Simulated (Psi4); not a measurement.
**BF (SMILES [B]F): wB97X-D/cc-pwCVQZ (density fitting, sweep point 8)**

Aim: the vertical electron affinity of BF at wB97X-D/cc-pwCVQZ (density fitting, sweep point 8), from 2 runs. 

The calculation is run with Psi4 1.11.

### 1 The molecule

The species is BF (2 atoms), meant as a singlet with charge 0. SMILES: `[B]F`. Geometry: relaxed at PBE0-D4/def2-TZVP.

Bond lengths: B1–F2 1.263 Å.

### 2 The energy at wB97X-D/cc-pwCVQZ (density fitting, sweep point 8)

calc.py reads:

```python
import psi4

psi4.set_memory(1600000000)
psi4.set_num_threads(1)
psi4.core.set_output_file('psi4.out', False)

mol = psi4.geometry("""
0 1
B      0.00000000     0.00000000    -0.01766894
F      0.00000000     0.00000000     2.36922523
units bohr
symmetry c1
""")

psi4.set_options({
    'basis': 'cc-pwCVQZ',
    'puream': True,
    'scf_type': 'df',
    'dft_radial_points': 99,
    'dft_spherical_points': 590,
})

e_tot, wfn = psi4.energy("WB97X-D", return_wfn=True)
print('E =', round(e_tot, 9))
```

Run with:

```sh
python calc.py
```

psi4.out:

```text
[...]
  Running in c1 symmetry.
[...]
  Nuclear repulsion =   18.852951490513714
[...]
  Multiplicity = 1
[...]
  Nalpha       = 7
  Nbeta        = 7
[...]
    Number of basis functions: 168
[...]
   @DF-RKS iter   1:  -124.65893416010609   -5.86266e-01   1.85939e-03 DIIS/ADIIS
[...]
   @DF-RKS iter   7:  -124.68521856787522   -4.79297e-08   1.74253e-07 DIIS
[...]
    Orbital Energies [Eh]
    ---------------------
    Doubly Occupied:
       1A    -24.894488     2A     -6.962244     3A     -1.402641
       4A     -0.713625     5A     -0.621353     6A     -0.621353
       7A     -0.366920
[...]
  @DF-RKS Final Energy:  -124.68521856787522
   => Energetics <=
    Nuclear Repulsion Energy =             18.8529514905137141
    One-Electron Energy =                -208.9649133946244888
    Two-Electron Energy =                  75.5689912952173728
    DFT Exchange-Correlation Energy =     -10.1422460402219592
    Empirical Dispersion Energy =          -0.0000019187598547
    VV10 Nonlocal Energy =                  0.0000000000000000
    Total Energy =                       -124.6852185678752249
[...]
 Multipole Moments:
 ------------------------------------------------------------------------------------
     Multipole            Electronic (a.u.)      Nuclear  (a.u.)        Total (a.u.)
 ------------------------------------------------------------------------------------
 L = 1.  Multiply by 2.5417464519 to convert [e a0] to [Debye]
 Dipole X            :         -0.0000000            0.0000000           -0.0000000
 Dipole Y            :         -0.0000000            0.0000000           -0.0000000
 Dipole Z            :          0.0813292            0.3254674            0.4067967
 Magnitude           :                                                    0.4067967
[...]
```

Standard output:

```text
E = -124.685218568
```

It took 8.4 s on 1 thread of Intel Xeon at 2.70GHz, shared host; peak memory 0.77 GiB.

### 3 The doublet anion

job.py reads:

```python
import psi4

psi4.set_memory(1600000000)
psi4.set_num_threads(1)
psi4.set_output_file('psi4.out', False)

geom = psi4.geometry("""
-1 2
B      0.00000000     0.00000000    -0.01766894
F      0.00000000     0.00000000     2.36922523
units au
symmetry c1
""")

options = {'basis': 'cc-pwCVQZ', 'reference': 'uks', 'puream': True, 'scf_type': 'df', 'dft_radial_points': 99, 'dft_spherical_points': 590, 'maxiter': 100}
psi4.set_options(options)

e_tot, wfn = psi4.energy('wb97x-d', molecule=geom, return_wfn=True)
print(f'total energy {e_tot:.8f} hartree = {e_tot * 27.211386:.5f} eV')
```

Run with:

```sh
python job.py
```

psi4.out:

```text
[...]
  Running in c1 symmetry.
[...]
  Nuclear repulsion =   18.852951490513714
[...]
  Multiplicity = 2
[...]
  Nalpha       = 8
  Nbeta        = 7
[...]
    Number of basis functions: 168
[...]
   @DF-UKS iter   1:  -124.53529382201084   -4.62625e-01   2.64108e-03 ADIIS/DIIS
[...]
   @DF-UKS iter   9:  -124.63829683734158   -4.62880e-08   1.37627e-07 DIIS
[...]
   @S^2 Observed:                7.540133197E-01
[...]
    Orbital Energies [Eh]
    ---------------------
    Alpha Occupied:
       1A    -24.608595     2A     -6.651135     3A     -1.126598
       4A     -0.444207     5A     -0.358194     6A     -0.351683
       7A     -0.108993     8A      0.064040
    Alpha Virtual:
       9A      0.261340    10A      0.318494    11A      0.406935
      12A      0.409411    13A      0.426401    14A      0.568050
      15A      0.570079    16A      0.576209    17A      0.644881
      18A      0.646867    19A      0.670526    20A      0.919205
      21A      0.932090    22A      0.937066    23A      1.094125
      24A      1.110680    25A      1.114871    26A      1.304786
[...]
  @DF-UKS Final Energy:  -124.63829683734158
   => Energetics <=
    Nuclear Repulsion Energy =             18.8529514905137141
    One-Electron Energy =                -212.8264582849811291
    Two-Electron Energy =                  79.5825363288496845
    DFT Exchange-Correlation Energy =     -10.2473244529639889
    Empirical Dispersion Energy =          -0.0000019187598547
    VV10 Nonlocal Energy =                  0.0000000000000000
    Total Energy =                       -124.6382968373415849
[...]
 Multipole Moments:
 ------------------------------------------------------------------------------------
     Multipole            Electronic (a.u.)      Nuclear  (a.u.)        Total (a.u.)
 ------------------------------------------------------------------------------------
 L = 1.  Multiply by 2.5417464519 to convert [e a0] to [Debye]
 Dipole X            :          0.0000000            0.0000000            0.0000000
 Dipole Y            :          0.0000000            0.0000000            0.0000000
 Dipole Z            :          1.6892883            0.3254674            2.0147558
 Magnitude           :                                                    2.0147558
[...]
```

On the terminal:

```text
total energy -124.63829684 hartree = -3391.58081 eV
```

Run time: 13 s. Hardware: 1 thread of Intel Xeon at 2.70GHz, shared host; peak memory 0.77 GiB.

### 4 Summary of results

At wB97X-D/cc-pwCVQZ (density fitting, sweep point 8):

| quantity | value |
| --- | --- |
| singlet BF: total energy | -124.68522 Eh |
| singlet BF: dipole moment | 1.03 D |
| singlet BF: HOMO energy | -9.98 eV |
| singlet BF: LUMO energy | 0.83 eV |
| singlet BF: HOMO–LUMO gap | 10.82 eV |
| singlet BF: dispersion energy | -0.01 kJ/mol |
| doublet anion: total energy | -124.63830 Eh |
| doublet anion: HOMO energy (highest over α and β) | 1.74 eV |
| doublet anion: LUMO energy (lowest over α and β) | 7.11 eV |
| doublet anion: dispersion energy | -0.01 kJ/mol |
| doublet anion: ⟨S²⟩ | 0.754 |
| vertical electron affinity (to the doublet anion) | -1.277 eV |

What this shows: The anion lies 1.28 eV (29 kcal/mol) above the neutral: the electron isn't bound at this level, and such a value depends on the basis. Without diffuse functions anions come out too high. The HOMO (doublet anion) lies at positive energy, 1.74 eV; only total energies tell whether the electron is bound.
